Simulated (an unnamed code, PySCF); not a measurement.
Gas-phase reaction (SMILES): NC1CCC1 + 5 C (CH4) → 4 CC (C2H6) [ethane] + CN (CH5N); bond separation energy.

Structures are relaxed separately at B3LYP-D3(BJ)/def2-TZVP in the unnamed code, one conformer each, not searched for the lowest. Cores are frozen in the correlated levels unless marked. No spin-orbit coupling. Non-relativistic. CBS(X,Y): correlation extrapolated as X^-3; Hartree-Fock from the larger set. The bracket is a focal-point correction in the basis named. Thermal terms are rigid-rotor harmonic-oscillator values from B3LYP-D3(BJ) frequencies (PySCF) at 298.15 K and 1 atm. 1 Eh = 627.5095 kcal/mol.

| species | E, RI-MP2/CBS(cc-pVTZ,cc-pVQZ)+[CCSD(T)-MP2]/cc-pVTZ (unnamed code) (Eh) | E, wB97X-V/def2-TZVPD (unnamed code) (Eh) | H - E (Eh) | G - E (Eh) |
|---|---|---|---|---|
| NC1CCC1 | -212.29645 | -212.58375 | 0.13393 | 0.09937 |
| C (CH4) | -40.46125 | -40.51531 | 0.04840 | 0.02728 |
| CC (C2H6) | -79.71807 | -79.82947 | 0.07887 | 0.05302 |
| CN (CH5N) | -95.75026 | -95.86394 | 0.06816 | 0.04085 |

**Question.** Work out ΔE and ΔH, ΔG, ΔS and the equilibrium constant at 298.15 K at the first level, then ΔH at the second.

**Answer.** 
1. ΔE = [4×(-79.71807) + (-95.75026)] - [(-212.29645) + 5×(-40.46125)] = -0.01984 Eh = -12.4 kcal/mol at RI-MP2/CBS(cc-pVTZ,cc-pVQZ)+[CCSD(T)-MP2]/cc-pVTZ.
2. The terms H - E add up to 0.00771 Eh, so ΔH = (-0.01984 + (0.00771))×627.5095 = -7.6 kcal/mol.
3. The terms G - E add up to 0.01716 Eh, so ΔG = -1.7 kcal/mol, and ΔS = (0.00771 - (0.01716))×627509.5/298.15 = -19.9 cal/(mol K).
4. log10 K = -ΔG/(RT ln 10) = 1.2, with RT ln 10 = 1.3642 kcal/mol.
5. With ΔH and ΔS taken as constant, ΔG changes sign near ΔH/ΔS = 380 K, a rough figure that leaves out heat capacities.
6. At wB97X-V/def2-TZVPD the same steps give ΔE = -13.5 and ΔH = -8.7 kcal/mol, a shift of -1.1 from the first level.
7. Tabulated enthalpies of formation (NC1CCC1 9.8 kcal/mol, CRC Handbook; C (CH4) -17.8 kcal/mol, ATcT 1.112; CC (C2H6) -20.0 kcal/mol, ATcT 1.112; CN (CH5N) -5.0 kcal/mol, ATcT 1.112) give ΔH = -5.8, so the errors are -1.8 and -2.9 kcal/mol; the tables hold anharmonic motion, scalar relativity, and any other conformers, which both levels lack, and core correlation, which the frozen-core level lacks. G2/97 and CRC values are older and not checked against later work.
